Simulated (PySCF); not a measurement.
The vertical singlet excitations below were computed for one of the candidates. Level of theory: PySCF 2.14.0, density-fitted response routines, TDDFT CAM-B3LYP/aug-cc-pVTZ, vertical, gas phase, core orbitals frozen in the response. Geometries: PBE0-D3(BJ)/def2-TZVP, one conformer each.

```tsv
state	E (eV)	λ (nm)	f
S1	6.42	193.1	0.0000
S2	6.72	184.5	0.074
S3	6.85	180.9	0.038
S4	7.00	177.1	0.0057
S5	7.25	171.0	0.0000
S6	7.60	163.2	0.0000
S7	7.64	162.4	0.0000
S8	7.66	161.9	0.0000
S9	7.80	159.0	0.022
S10	7.87	157.5	0.0000
```

Task: Which structure fits? All have the formula C4H8O2.
A. `CCC(=O)OC` (methyl propanoate)
B. `C1COCOC1` (1,3-dioxane)
C. `CC(C)C(=O)O` (isobutyric acid)
D. `C1COCCO1` (1,4-dioxane)
E. `CCCC(=O)O` (butyric acid)

Result: D. Its S1 lies at 6.42 eV; the nearest of the others has S1 at 6.02 eV. S1 is HOMO→LUMO (88%). Löwdin shares by element: HOMO oxygen 52%, carbon 18% or more (atoms not listed hold the other 30%); LUMO hydrogen 53% or more (atoms not listed hold the other 47%). At the same level the other candidates give, for their lowest levels:
- `CC(C)C(=O)O`: 5.91 eV (f 0.001); 7.12 eV (f 0.044); 7.87 eV (f 0.017); 8.09 eV (f 0.001); 8.10 eV (f 0.003); T1 5.41 eV; HOMO -9.53, LUMO 0.18 eV
- `C1COCOC1`: 7.05 eV (f 0.000); 7.20 eV (f 0.033); 7.44 eV (f 0.000); 7.60 eV (f 0.088); 7.61 eV (f 0.004); T1 6.98 eV; HOMO -9.17, LUMO 0.24 eV
- `CCC(=O)OC`: 6.02 eV (f 0.001); 7.24 eV (f 0.015); 7.88 eV (f 0.011); 7.99 eV (f 0.010); 8.04 eV (f 0.000); T1 5.51 eV; HOMO -9.49, LUMO 0.22 eV
- `CCCC(=O)O`: 5.97 eV (f 0.000); 7.16 eV (f 0.053); 7.92 eV (f 0.005); 8.10 eV (f 0.002); 8.20 eV (f 0.000); T1 5.47 eV; HOMO -9.64, LUMO 0.17 eV
Triplets come from the Tamm–Dancoff approximation.

Run times: 5 timed runs behind this (TDDFT CAM-B3LYP/aug-cc-pVTZ; inputs of 14 atoms) took 41 to 98 s of wall time each (median 75 s), on 2 threads of various AMD EPYC and Intel Xeon processors. The hosts were shared, so the times are rough.
